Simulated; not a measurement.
We consider hcp Hf, described by r²SCAN+rVV10 (PAW).

Numerical settings: plane-wave cutoff 600 eV, 18×18×8 k mesh (along the axes of the cell as run), Fermi–Dirac smearing 0.1 eV, finite displacements, scalar-relativistic PAW data made under PBE.

Computed at the level's own relaxed cell.

Harmonic phonon frequencies (cm⁻¹; i marks an imaginary mode):

| q point | frequencies |
|---|---|
| Γ | ___ |
| M | ___ |
| A | 60 60 60 60 111 111 |
| L | 104 104 105 105 159 159 |

Task: Complete the blanks.

Result: 
- Γ, frequencies: 0 0 0 84 84 104
- M, frequencies: 67 76 124 128 135 142

No imaginary mode appears at these points.
